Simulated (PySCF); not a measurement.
**HS (SMILES [SH]): levels of theory compared**

Aim: a comparison of 4 runs (UHF/STO-3G, UHF/3-21G, UB2PLYP/6-31G*, UB3LYP/6-31G*) of HS. Input form: a Python script.

The results are computed with PySCF 2.14.0.

### 1 The system as given

HS has 2 atoms, charge 0, and is taken as a doublet. SMILES: `[SH]`. The coordinates come from a GFN2-xTB relaxation.

Bond lengths: S1–H2 1.330 Å.

### 2 Energy and forces at UHF/STO-3G (run 1)

File job.py:

```python
from pyscf import gto, scf

mol = gto.Mole()
mol.atom = [
    ('S', (0.568010, -0.185670, 0.292090)),
    ('H', (-0.568010, 0.185670, -0.292090)),
]
mol.basis = 'sto-3g'
mol.max_memory = 1860
mol.verbose = 4
mol.spin = 1
mol.build()

mf = scf.UHF(mol)
mf.conv_tol = 1e-10
mf.kernel()
if not mf.converged:
    mf = mf.newton().run(mf.mo_coeff, mf.mo_occ)

etot = mf.e_tot
print('E = %.10f Eh' % etot)
grad = mf.nuc_grad_method().kernel()
mf.analyze()
```

Launch:

```bash
OMP_NUM_THREADS=1 python job.py
```

Output:

```text
PySCF version 2.14.0

[INPUT] num. atoms = 2
[INPUT] num. electrons = 17
[INPUT] charge = 0
[INPUT] spin (= nelec alpha-beta = 2S) = 1
[INPUT] symmetry False subgroup None
[INPUT] Mole.unit = angstrom
[INPUT] Symbol           X                Y                Z      unit          X                Y                Z       unit  Magmom
[INPUT]  1 S      0.568010000000  -0.185670000000   0.292090000000 AA    1.073383336014  -0.350865449548   0.551970103724 Bohr   0.0
[INPUT]  2 H     -0.568010000000   0.185670000000  -0.292090000000 AA   -1.073383336014   0.350865449548  -0.551970103724 Bohr   0.0

nuclear repulsion = 6.36460058197775
number of shells = 6
number of NR pGTOs = 30
number of NR cGTOs = 10
basis = sto-3g
ecp = {}

[... 54 lines left out ...]
converged SCF energy = -393.71024058688  <S^2> = 0.75269179  2S+1 = 2.00269
[... 11 lines left out ...]
Nuclear Repulsion Energy =               6.364600581977750
[... 1 line left out ...]
Two-electron Energy =                  160.634869582606086
[... 1 line left out ...]
DFT Exchange-Correlation Energy =      -25.613970291281674
[... 4 lines left out ...]
MO #2   energy= -8.61874825897518  | -8.60462995157698  occ= 1 | 1
[... 2 lines left out ...]
MO #10  energy= 0.50665555191497   | 0.528705751516947  occ= 0 | 0
[... 1 line left out ...]
To work with the spin densities directly, `use mulliken_meta_spin()` only printing them here.

 ** Mulliken spin pop alpha/beta on meta-lowdin orthogonal AOs **
 ** Mulliken Spin Density (per AO)  **
spin_pop of  0 S 1s        0.00000
spin_pop of  0 S 2s       -0.00000
spin_pop of  0 S 3s        0.01370
spin_pop of  0 S 2px       0.00000
spin_pop of  0 S 2py       0.00017
spin_pop of  0 S 2pz       0.00012
spin_pop of  0 S 3px       0.03303
spin_pop of  0 S 3py       0.57468
spin_pop of  0 S 3pz       0.42710
spin_pop of  1 H 1s       -0.04880
 ** Mulliken Spin Density (per atom)  **
spin density of  0 S =      1.04880
spin density of  1 H =     -0.04880
 ** Mulliken pop alpha/beta on meta-lowdin orthogonal AOs **
 ** Mulliken pop       alpha | beta **
pop of  0 S 1s        1.00000 | 1.00000
pop of  0 S 2s        0.99992 | 0.99992
pop of  0 S 3s        0.94547 | 0.93178
[... 7 lines of this table left out ...]
In total             9.00000 | 8.00000
 ** Mulliken atomic charges   ( Nelec_alpha | Nelec_beta ) **
charge of  0S =      0.06156  (     8.49362      7.44482 )
charge of  1H =     -0.06156  (     0.50638      0.55518 )
Dipole moment(X, Y, Z, Debye): -0.59324,  0.19392, -0.30507
```

It took 0.6 s on 1 thread of Arm Neoverse V2, shared host; peak memory 0.12 GiB.

### 3 Energy and gradient at UHF/3-21G (run 2)

File job.py:

```python
import pyscf.grad
from pyscf import gto, scf

molecule = gto.M(
    atom=[
    ('S', (0.568010, -0.185670, 0.292090)),
    ('H', (-0.568010, 0.185670, -0.292090)),
],
    max_memory=1860,
    basis='3-21g',
    verbose=4,
    spin=1,
    charge=0,
)

hf = scf.UHF(molecule)
hf.conv_tol = 1e-10
hf.kernel()
if not hf.converged:
    hf = hf.newton().run(hf.mo_coeff, hf.mo_occ)

e_tot = hf.e_tot
print('E = %.10f Eh' % e_tot)
grad = hf.Gradients().kernel()
hf.analyze()
```

Launch:

```bash
OMP_NUM_THREADS=1 python job.py
```

Output:

```text
PySCF version 2.14.0

[INPUT] num. atoms = 2
[INPUT] num. electrons = 17
[INPUT] charge = 0
[INPUT] spin (= nelec alpha-beta = 2S) = 1
[INPUT] symmetry False subgroup None
[INPUT] Mole.unit = angstrom
[INPUT] Symbol           X                Y                Z      unit          X                Y                Z       unit  Magmom
[INPUT]  1 S      0.568010000000  -0.185670000000   0.292090000000 AA    1.073383336014  -0.350865449548   0.551970103724 Bohr   0.0
[INPUT]  2 H     -0.568010000000   0.185670000000  -0.292090000000 AA   -1.073383336014   0.350865449548  -0.551970103724 Bohr   0.0

nuclear repulsion = 6.36460058197775
number of shells = 9
number of NR pGTOs = 30
number of NR cGTOs = 15
basis = 3-21g
ecp = {}

[... 62 lines left out ...]
converged SCF energy = -396.118099155876  <S^2> = 0.75260935  2S+1 = 2.0026076
[... 11 lines left out ...]
Nuclear Repulsion Energy =               6.364600581977750
[... 1 line left out ...]
Two-electron Energy =                  158.080414180402215
[... 1 line left out ...]
DFT Exchange-Correlation Energy =      -25.333520083320792
[... 4 lines left out ...]
MO #2   energy= -8.93924679824115  | -8.92903573946296  occ= 1 | 1
[... 2 lines left out ...]
MO #15  energy= 1.17823512155497   | 1.1749000943282    occ= 0 | 0
[... 1 line left out ...]
To work with the spin densities directly, `use mulliken_meta_spin()` only printing them here.

 ** Mulliken spin pop alpha/beta on meta-lowdin orthogonal AOs **
 ** Mulliken Spin Density (per AO)  **
spin_pop of  0 S 1s       -0.00000
spin_pop of  0 S 2s       -0.00000
spin_pop of  0 S 3s        0.01437
spin_pop of  0 S 4s       -0.00046
spin_pop of  0 S 2px       0.00001
spin_pop of  0 S 2py       0.00011
spin_pop of  0 S 2pz       0.00000
spin_pop of  0 S 3px       0.08326
spin_pop of  0 S 3py       0.92435
spin_pop of  0 S 3pz       0.02331
spin_pop of  0 S 4px      -0.00007
spin_pop of  0 S 4py      -0.00001
spin_pop of  0 S 4pz      -0.00044
spin_pop of  1 H 1s       -0.04467
spin_pop of  1 H 2s        0.00024
 ** Mulliken Spin Density (per atom)  **
spin density of  0 S =      1.04442
spin density of  1 H =     -0.04442
 ** Mulliken pop alpha/beta on meta-lowdin orthogonal AOs **
 ** Mulliken pop       alpha | beta **
pop of  0 S 1s        1.00000 | 1.00000
pop of  0 S 2s        0.99995 | 0.99995
pop of  0 S 3s        0.93350 | 0.91913
[... 12 lines of this table left out ...]
In total             9.00000 | 8.00000
 ** Mulliken atomic charges   ( Nelec_alpha | Nelec_beta ) **
charge of  0S =     -0.07629  (     8.56035      7.51593 )
charge of  1H =      0.07629  (     0.43965      0.48407 )
Dipole moment(X, Y, Z, Debye): -1.15053,  0.37608, -0.59164
```

Run time: 0.6 s. Hardware: 1 thread of Arm Neoverse V2, shared host; peak memory 0.12 GiB.

### 4 A single-point energy at UB2PLYP/6-31G(d) (spherical functions) (run 3)

File input.py:

```python
from pyscf import gto, dft, mp

mol = gto.M(
    atom='''
S      1.073383    -0.350865     0.551970
H     -1.073383     0.350865    -0.551970
''',
    charge=0,
    max_memory=1860,
    basis='6-31g*',
    unit='bohr',
    verbose=4,
    spin=1,
)

mf = dft.UKS(mol, xc='0.53*HF + 0.47*B88, 0.73*LYP')
mf.grids.level = 5
mf.conv_tol = 1e-10
mf.kernel()
if not mf.converged:
    mf = mf.newton().run(mf.mo_coeff, mf.mo_occ)

pt = mp.MP2(mf, frozen=5).run()
e_tot = mf.e_tot + 0.27 * pt.e_corr
print('PT2 part  %.8f' % (0.27 * pt.e_corr))
print('E(%s) = %.9f' % ('B2PLYP', e_tot))
mf.analyze()
```

Launch:

```bash
OMP_NUM_THREADS=1 python input.py
```

Output:

```text
PySCF version 2.14.0

[INPUT] num. atoms = 2
[INPUT] num. electrons = 17
[INPUT] charge = 0
[INPUT] spin (= nelec alpha-beta = 2S) = 1
[INPUT] symmetry False subgroup None
[INPUT] Mole.unit = bohr
[INPUT] Symbol           X                Y                Z      unit          X                Y                Z       unit  Magmom
[INPUT]  1 S      0.568009822189  -0.185669762109   0.292089945112 AA    1.073383000000  -0.350865000000   0.551970000000 Bohr   0.0
[INPUT]  2 H     -0.568009822189   0.185669762109  -0.292089945112 AA   -1.073383000000   0.350865000000  -0.551970000000 Bohr   0.0

nuclear repulsion = 6.36460290095406
number of shells = 10
number of NR pGTOs = 55
number of NR cGTOs = 20
basis = 6-31g*
ecp = {}

[... 35 lines left out ...]
WARN: beta  nocc = 8  HOMO -0.290514559640371 >= LUMO -0.290514558476254
[... 44 lines left out ...]
converged SCF energy = -398.540523198269  <S^2> = 0.75406858  2S+1 = 2.0040645
[... 12 lines left out ...]
Nuclear Repulsion Energy =               6.364602900954056
[... 1 line left out ...]
Two-electron Energy =                  157.975351936001744
[... 1 line left out ...]
DFT Exchange-Correlation Energy =      -25.851565536298430
[... 4 lines left out ...]
MO #2   energy= -8.38999645417586  | -8.38285358519437  occ= 1 | 1
[... 2 lines left out ...]
MO #20  energy= 1.24016545220354   | 1.25121612092152   occ= 0 | 0
[... 3 lines left out ...]
 ** Mulliken spin pop alpha/beta on meta-lowdin orthogonal AOs **
 ** Mulliken Spin Density (per AO)  **
spin_pop of  0 S 1s       -0.00000
spin_pop of  0 S 2s        0.00000
spin_pop of  0 S 3s        0.01617
spin_pop of  0 S 4s       -0.00021
spin_pop of  0 S 2px       0.00000
spin_pop of  0 S 2py       0.00004
spin_pop of  0 S 2pz       0.00005
spin_pop of  0 S 3px       0.03190
spin_pop of  0 S 3py       0.42449
spin_pop of  0 S 3pz       0.54841
spin_pop of  0 S 4px       0.00029
spin_pop of  0 S 4py      -0.00010
spin_pop of  0 S 4pz       0.00008
spin_pop of  0 S 3dxy      0.00024
spin_pop of  0 S 3dyz      0.00044
spin_pop of  0 S 3dz^2     0.00021
spin_pop of  0 S 3dxz      0.00030
spin_pop of  0 S 3dx2-y2    0.00023
spin_pop of  1 H 1s       -0.02257
spin_pop of  1 H 2s        0.00003
 ** Mulliken Spin Density (per atom)  **
spin density of  0 S =      1.02254
spin density of  1 H =     -0.02254
 ** Mulliken pop alpha/beta on meta-lowdin orthogonal AOs **
 ** Mulliken pop       alpha | beta **
pop of  0 S 1s        1.00000 | 1.00000
pop of  0 S 2s        0.99997 | 0.99997
pop of  0 S 3s        0.93167 | 0.91550
[... 17 lines of this table left out ...]
In total             9.00000 | 8.00000
 ** Mulliken atomic charges   ( Nelec_alpha | Nelec_beta ) **
charge of  0S =     -0.09106  (     8.55680      7.53426 )
charge of  1H =      0.09106  (     0.44320      0.46574 )
Dipole moment(X, Y, Z, Debye): -0.92011,  0.30076, -0.47315
```

It took 1.8 s on 1 thread of Arm Neoverse V2, shared host; peak memory 0.18 GiB.

### 5 Energy and forces at UB3LYP/6-31G(d) (Cartesian functions) (run 4)

File input.py:

```python
import pyscf.grad
from pyscf import gto, dft

system = gto.M(
    atom='S 0.568010 -0.185670 0.292090; H -0.568010 0.185670 -0.292090',
    verbose=3,
    basis='6-31g*',
    spin=1,
    max_memory=1860,
    cart=True,
)

ks = dft.UKS(system, xc='b3lyp')
ks.conv_tol = 1e-10
ks.grids.level = 5
ks.kernel()
if not ks.converged:
    ks = ks.newton().run(ks.mo_coeff, ks.mo_occ)

e_tot = ks.e_tot
print(f'total energy: {e_tot:.8f} hartree')
grad = ks.Gradients().kernel()
ks.analyze()
```

Launch:

```bash
OMP_NUM_THREADS=1 python input.py
```

Output:

```text
WARN: HOMO -0.282625170096797 >= LUMO -0.282625170096795

converged SCF energy = -398.739720058607  <S^2> = 0.75241243  2S+1 = 2.002411
total energy: -398.73972006 hartree
--------------- UKS gradients ---------------
         x                y                z
0 S    -0.0112475669     0.0036764273    -0.0057840191
1 H     0.0112476038    -0.0036766043     0.0057838778
----------------------------------------------
**** MO energy ****
                             alpha | beta                alpha | beta
MO #1   energy= -88.9086065438295  | -88.9031242288096  occ= 1 | 1
MO #2   energy= -7.9715887508692   | -7.9661720503327   occ= 1 | 1
MO #3   energy= -5.9427546139351   | -5.92970669250758  occ= 1 | 1
MO #4   energy= -5.93297721276598  | -5.92486749749632  occ= 1 | 1
MO #5   energy= -5.92355667682815  | -5.92031022601502  occ= 1 | 1
MO #6   energy= -0.743354362809953 | -0.704129936551179 occ= 1 | 1
MO #7   energy= -0.416917307767018 | -0.402818433553433 occ= 1 | 1
MO #8   energy= -0.321592620262543 | -0.259038373180609 occ= 1 | 1
MO #9   energy= -0.273583464529929 | -0.178376779320227 occ= 1 | 0
MO #10  energy= 0.0361058907121823 | 0.0469660074322533 occ= 0 | 0
MO #11  energy= 0.268436735376486  | 0.281795645883329  occ= 0 | 0
MO #12  energy= 0.325919288265981  | 0.332837045704324  occ= 0 | 0
MO #13  energy= 0.33141651021256   | 0.364352628519461  occ= 0 | 0
MO #14  energy= 0.358488926267228  | 0.370473425465282  occ= 0 | 0
MO #15  energy= 0.693095150443764  | 0.708185813423335  occ= 0 | 0
MO #16  energy= 0.70760781985945   | 0.756294934332983  occ= 0 | 0
MO #17  energy= 0.735799248206293  | 0.764157128521425  occ= 0 | 0
MO #18  energy= 0.741660742257534  | 0.790505199283507  occ= 0 | 0
MO #19  energy= 0.748134707249418  | 0.795844008006509  occ= 0 | 0
MO #20  energy= 1.11368820394722   | 1.12468854370518   occ= 0 | 0
MO #21  energy= 3.84730746979407   | 3.86579315550691   occ= 0 | 0

To work with the spin densities directly, `use mulliken_meta_spin()` only printing them here.

 ** Mulliken spin pop alpha/beta on meta-lowdin orthogonal AOs **
 ** Mulliken Spin Density (per atom)  **
spin density of  0 S =      1.01955
spin density of  1 H =     -0.01955
 ** Mulliken pop alpha/beta on meta-lowdin orthogonal AOs **
 ** Mulliken atomic charges   ( Nelec_alpha | Nelec_beta ) **
charge of  0S =     -0.09731  (     8.55843      7.53888 )
charge of  1H =      0.09731  (     0.44157      0.46112 )
Dipole moment(X, Y, Z, Debye): -0.91903,  0.30041, -0.47260
```

It took 2.2 s on 1 thread of Arm Neoverse V2, shared host; peak memory 0.29 GiB.

### 6 The series

```tsv
run	level	task	frozen core orbitals	energy (Eh)	dipole moment (D)	HOMO energy (eV)	LUMO energy (eV)	wall time
1	UHF/STO-3G	gradient	–	-393.710241	0.69	-6.62	5.96	0.6 s
2	UHF/3-21G	gradient	–	-396.118099	1.35	-10.30	0.03	0.6 s
3	UB2PLYP/6-31G* (spherical functions)	energy	5	-398.572496	1.08	-8.39	-2.79	1.8 s
4	UB3LYP/6-31G* (Cartesian functions)	gradient	–	-398.739720	1.08	-7.05	-4.85	2.2 s
```

### 7 What came out

```
                                 quantity          value
                      run 4: total energy  -398.73972 Eh
                     run 4: dipole moment         1.08 D
run 4: HOMO energy (highest over α and β)       -7.05 eV
 run 4: LUMO energy (lowest over α and β)       -4.85 eV
                              run 4: ⟨S²⟩          0.752
          run 4: largest force on an atom     0.677 eV/Å
```

**Reading.** The dipole moment (its size) runs from 0.69 D (UHF/STO-3G) to 1.35 D (UHF/3-21G). Totals of different functionals can't be ranked against each other. In run 1 the basis is minimal, so the values are rough. All runs together took 5.2 s, the longest 2.2 s.
